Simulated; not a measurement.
A first try at an active-space calculation of CH4BN, SMILES BN=C, using the Python package of the program (0.2.0).

Script `cas_ch4bn.py`:
```python
"""Static correlation in CH4BN: natural occupations of an active space."""

import dft as az

SETTINGS = {
    "basis": "6-31G*",
}

geometry_ang = [
    ("B", (-0.9645, 0.2307, -0.638)),
    ("N", (-0.1342, -0.7374, 0.045)),
    ("C", (0.9264, -0.3976, 0.6248)),
    ("H", (-1.9314, -0.07, -1.1848)),
    ("H", (-0.7202, 1.4147, -0.687)),
    ("H", (1.5596, -1.1443, 1.1231)),
    ("H", (1.3255, 0.636, 0.6712)),
]
molecule = az.Crystal.molecule()
for symbol, xyz in geometry_ang:
    molecule = molecule.atom(symbol, xyz)

model = (
    molecule.calculation()
    .basis(gaussian=SETTINGS["basis"])
    .correlation(active_electrons=4, active_orbitals=4)
)
for method in ["sc_nevpt2"]:
    rep = (model if method is None else model.correlation(method)).run(threads=1).report()
    space = rep["configurations"]
    state = space["states"][0]
    print(method or "casscf", f"total {rep['free_energy_ev'] / 27.211386246:.6f} Ha, active-space state {state['energy']['hartree']:.6f} Ha, mean field {rep['reference_energy_ev'] / 27.211386246:.6f} Ha")
    print("  determinants", state["n_determinants"], " natural occupations", [round(n, 3) for n in space["natural_occupations"]])
```

Output of `python cas_ch4bn.py`:
```text
Traceback (most recent call last):
  File "cas_ch4bn.py", line 28, in <module>
    rep = (model if method is None else model.correlation(method)).run(threads=1).report()
TypeError: 'dict' object is not callable
```

Find the fault and give the corrected script.

The fault: report is a dict, not a method. Mended:

```diff
--- before
+++ after
@@ -27,3 +27,3 @@
 for method in ["sc_nevpt2"]:
-    rep = (model if method is None else model.correlation(method)).run(threads=1).report()
+    rep = (model if method is None else model.correlation(method)).run(threads=1).report
     space = rep["configurations"]
```

With that change:

Output of `python cas_ch4bn.py`:
```text
sc_nevpt2 total -119.638407 Ha, active-space state -119.353749 Ha, mean field -119.296548 Ha
  determinants 36  natural occupations [1.983, 1.938, 0.062, 0.017]
```

Reading the output:
- Total energies depend on the basis set; only differences at equal settings carry meaning.
- The geometry is a force-field or estimated start, not a minimum of this method, and the basis set is short of its limit. The active space starts as a window about the frontier orbitals and is then optimised, not chosen by chemistry.
- Run time: 2.8 s on 1 thread of Arm Neoverse N1, with other jobs on the host, peak memory 0.15 GiB.
